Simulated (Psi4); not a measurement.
# PBE0/def2-QZVP (density fitting, sweep point 5) run of BH3SO (SMILES OBS)

Aim: the vertical ionisation energy of BH3SO at PBE0/def2-QZVP (density fitting, sweep point 5), from 2 runs. 

The results are computed with Psi4 1.11.

## 1. The structure to begin with

The species is BH3SO (6 atoms), meant as a singlet with charge 0. SMILES: `OBS`. The coordinates come from a PBE0-D4/def2-TZVP relaxation. This is one conformer, not always the lowest.

Bond lengths: O1–B2 1.351 Å, B2–S3 1.813 Å, O1–H4 0.961 Å, B2–H5 1.193 Å, S3–H6 1.340 Å. Angles: O1–B2–S3 121.4°, O1–B2–H5 118.0°, S3–B2–H5 120.6°, B2–O1–H4 115.3°, B2–S3–H6 96.0°.

## 2. The energy at PBE0/def2-QZVP (density fitting, sweep point 5)

input.inp reads:

```
memory 1.6 GB

molecule geom {
  O     -1.104400    -0.090400    -1.001800
  B      0.054600     0.169700    -0.358100
  S      0.336900    -0.392500     1.342100
  H     -1.753100    -0.587100    -0.495400
  H      0.894300     0.783600    -0.941900
  H      1.571700     0.116600     1.455100
  units angstrom
  symmetry c1
}

set basis def2-QZVP
set puream true
set scf_type df
set dft_radial_points 99
set dft_spherical_points 590

energy_value, wavefunction = energy('pbe0', return_wfn=True)
```

Run with:

```console
$ psi4 -n 1 input.inp input.out
```

input.out:

```text
[...]
  Running in c1 symmetry.
[...]
  Nuclear repulsion =   88.768868479857858
[...]
  Multiplicity = 1
[...]
  Nalpha       = 16
  Nbeta        = 16
[...]
    Number of basis functions: 274
[...]
   @DF-RKS iter   1:  -499.74160347892285   -3.29288e-01   2.84436e-03 DIIS/ADIIS
[...]
   @DF-RKS iter   8:  -499.96173403069474   -2.92453e-07   7.46143e-07 DIIS
[...]
    Orbital Energies [Eh]
    ---------------------
    Doubly Occupied:
       1A    -89.027324     2A    -19.240433     3A     -8.009195
       4A     -6.828204     5A     -5.945176     6A     -5.941498
       7A     -5.939543     8A     -1.073898     9A     -0.765882
      10A     -0.599698    11A     -0.485048    12A     -0.437790
      13A     -0.402270    14A     -0.398125    15A     -0.327049
      16A     -0.291509
[...]
  @DF-RKS Final Energy:  -499.96173403069474
   => Energetics <=
    Nuclear Repulsion Energy =             88.7688684798578578
    One-Electron Energy =                -864.9798004108196210
    Two-Electron Energy =                 305.9275364961789592
    DFT Exchange-Correlation Energy =     -29.6783385959118817
    Empirical Dispersion Energy =           0.0000000000000000
    VV10 Nonlocal Energy =                  0.0000000000000000
    Total Energy =                       -499.9617340306947426
[...]
 Multipole Moments:
 ------------------------------------------------------------------------------------
     Multipole            Electronic (a.u.)      Nuclear  (a.u.)        Total (a.u.)
 ------------------------------------------------------------------------------------
 L = 1.  Multiply by 2.5417464519 to convert [e a0] to [Debye]
 Dipole X            :         -0.8320942            0.7897433           -0.0423509
 Dipole Y            :         -0.5988048            0.4809352           -0.1178696
 Dipole Z            :          0.5551807           -0.3111451            0.2440356
 Magnitude           :                                                    0.2742995
[...]
```

It took 32 s on 1 thread of Intel Xeon Platinum 8488C (Sapphire Rapids), shared host; peak memory 1.1 GiB.

## 3. The doublet cation

bh3os.in reads:

```
memory 1.6 GB

molecule system {
  1 2
  O     -1.104400    -0.090400    -1.001800
  B      0.054600     0.169700    -0.358100
  S      0.336900    -0.392500     1.342100
  H     -1.753100    -0.587100    -0.495400
  H      0.894300     0.783600    -0.941900
  H      1.571700     0.116600     1.455100
  units angstrom
  symmetry c1
}

set {
  reference            uks
  puream               true
  scf_type             df
  dft_radial_points    99
  dft_spherical_points 590
  maxiter              150
}

E = energy("pbe0/def2-QZVP")
```

Run with:

```console
$ psi4 -n 1 bh3os.in bh3os.out
```

bh3os.out:

```text
[...]
  Running in c1 symmetry.
[...]
  Nuclear repulsion =   88.768868479857858
[...]
  Multiplicity = 2
[...]
  Nalpha       = 16
  Nbeta        = 15
[...]
    Number of basis functions: 274
[...]
   @DF-UKS iter   1:  -499.38820882279867    2.41062e-02   2.60794e-03 DIIS/ADIIS
[...]
   @DF-UKS iter  11:  -499.58160562250015   -8.47373e-08   3.97985e-07 DIIS
[...]
   @S^2 Observed:                7.590624410E-01
[...]
    Orbital Energies [Eh]
    ---------------------
    Alpha Occupied:
       1A    -89.375843     2A    -19.486034     3A     -8.353940
       4A     -7.071997     5A     -6.297387     6A     -6.285722
       7A     -6.281917     8A     -1.311292     9A     -1.092210
      10A     -0.828987    11A     -0.762902    12A     -0.699291
      13A     -0.661365    14A     -0.649048    15A     -0.615700
      16A     -0.579584
    Alpha Virtual:
      17A     -0.249335    18A     -0.243189    19A     -0.164563
      20A     -0.150074    21A     -0.121941    22A     -0.099507
      23A     -0.085086    24A     -0.068932    25A     -0.061673
[...]
  @DF-UKS Final Energy:  -499.58160562250015
   => Energetics <=
    Nuclear Repulsion Energy =             88.7688684798578578
    One-Electron Energy =                -855.8839812791180748
    Two-Electron Energy =                 296.9769987081961062
    DFT Exchange-Correlation Energy =     -29.4434915314359706
    Empirical Dispersion Energy =           0.0000000000000000
    VV10 Nonlocal Energy =                  0.0000000000000000
    Total Energy =                       -499.5816056225001489
[...]
 Multipole Moments:
 ------------------------------------------------------------------------------------
     Multipole            Electronic (a.u.)      Nuclear  (a.u.)        Total (a.u.)
 ------------------------------------------------------------------------------------
 L = 1.  Multiply by 2.5417464519 to convert [e a0] to [Debye]
 Dipole X            :         -0.3055009            0.7897433            0.4842424
 Dipole Y            :         -0.6551843            0.4809352           -0.1742491
 Dipole Z            :          1.2783549           -0.3111451            0.9672098
 Magnitude           :                                                    1.0956040
[...]
```

Run time: 65 s. Hardware: 1 thread of Intel Xeon Platinum 8488C (Sapphire Rapids), shared host; peak memory 1.1 GiB.

## 4. Results

Level: PBE0/def2-QZVP (density fitting, sweep point 5).

```
                                          quantity          value
                       singlet BH3SO: total energy  -499.96173 Eh
                      singlet BH3SO: dipole moment         0.70 D
                        singlet BH3SO: HOMO energy       -7.93 eV
                        singlet BH3SO: LUMO energy       -0.15 eV
                      singlet BH3SO: HOMO–LUMO gap        7.79 eV
                      doublet cation: total energy  -499.58161 Eh
doublet cation: HOMO energy (highest over α and β)      -15.64 eV
 doublet cation: LUMO energy (lowest over α and β)      -12.71 eV
                              doublet cation: ⟨S²⟩          0.759
vertical ionisation energy (to the doublet cation)      10.344 eV
```

Removing an electron at fixed nuclei costs 10.34 eV (998 kJ/mol). The negative HOMO energy of the first species, 7.93 eV, lies 2.41 eV below that difference.
